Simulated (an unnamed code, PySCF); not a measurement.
This unnamed-code input computes a CCSD(T)/cc-pVDZ energy:

Unnamed-code input:
```yaml
crystal:
  periodic: [false, false, false]
  atoms:
    - {symbol: C, position_ang: [-0.00057004, -0.31181269, 0.74007182]}
    - {symbol: N, position_ang: [0.02938010, 0.91168497, 0.00335163]}
    - {symbol: C, position_ang: [-0.01933190, -0.30575827, -0.74234220]}
    - {symbol: H, position_ang: [-0.91576511, -0.64498574, 1.27877186]}
    - {symbol: H, position_ang: [-0.94790174, -0.63461530, -1.26041085]}
    - {symbol: H, position_ang: [0.90477721, -0.70356922, 1.25549129]}
    - {symbol: H, position_ang: [0.87264057, -0.69319879, -1.28369143]}
basis:
  gaussian:
    orbitals: cc-pVDZ
total_charge: -1
magnetization: {spin_polarized: false}
correlation: {method: ccsd_t, electrons: outside_noble_gas}
```

Question: Write an input for the same energy in PySCF and say what it gives.

Answer: 
```python
from pyscf import gto, scf, mp, cc as ccmod

mol = gto.M(
    atom='''
    C    -0.00057004   -0.31181269    0.74007182
    N     0.02938010    0.91168497    0.00335163
    C    -0.01933190   -0.30575827   -0.74234220
    H    -0.91576511   -0.64498574    1.27877186
    H    -0.94790174   -0.63461530   -1.26041085
    H     0.90477721   -0.70356922    1.25549129
    H     0.87264057   -0.69319879   -1.28369143
    ''',
    basis='cc-pvdz',
    charge=-1,
    spin=0,
    verbose=4,
)

mf = scf.RHF(mol)
mf.conv_tol = 1e-10
mf.max_cycle = 100
mf.kernel()
mp2 = mp.MP2(mf, frozen=3).run()
cc = ccmod.CCSD(mf, frozen=3)
cc.max_cycle = 100
cc.kernel()
et = cc.ccsd_t()
print(f'E(CCSD(T)) = {cc.e_tot + et:.9f}')
```
It gives -132.88410 Eh, and the unnamed code -132.88410 Eh, a difference of 0.00 mEh.

It need not be the lowest isomer of its formula. Whether it binds its extra electron was not tested at this geometry.
